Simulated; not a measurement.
Diatomic CF, multiplicity 2 (the spin of the measured ground state).

```csv
level,bond energy D_e (eV)
SVWN5/def2-TZVPP,7.279
PBE/def2-TZVPP,6.297
r2SCAN/def2-TZVPP,5.837
B97M-V/def2-TZVPP,5.756
B3LYP/def2-TZVPP,5.798
PBE0/def2-TZVPP,5.838
BHLYP/def2-TZVPP,5.273
CAM-B3LYP/def2-TZVPP,5.869
wB97X-V/def2-TZVPP,5.851
wB97M-V/def2-TZVPP,5.845
B2PLYP/def2-TZVPP,5.748
CCSD/aug-cc-pVTZ,5.369
CCSD/def2-TZVPP,5.335
CCSD/aug-cc-pVQZ,5.466
CCSD/def2-QZVPP,5.440
CCSD(T)/aug-cc-pVTZ,5.572
CCSD(T)/def2-TZVPP,5.534
CCSD(T)/aug-cc-pVQZ,5.677
CCSD(T)/def2-QZVPP,5.649
```

The rows run from 5.273 (BHLYP/def2-TZVPP) to 7.279 eV (SVWN5/def2-TZVPP). From def2-TZVPP to def2-QZVPP CCSD(T) changes by 0.115. The 11 functionals in def2-TZVPP without D3 or D4 span 2.006, from BHLYP to SVWN5.

D_e counts from the fitted minimum to each atom's lowest state at the same level, without counterpoise.

Cores are frozen in the correlated methods.

Programs: an electronic-structure code (Gaussian basis) for Hartree–Fock, density functionals and correlated methods. Each number belongs to the level named beside it.

The program is a first-principles code.
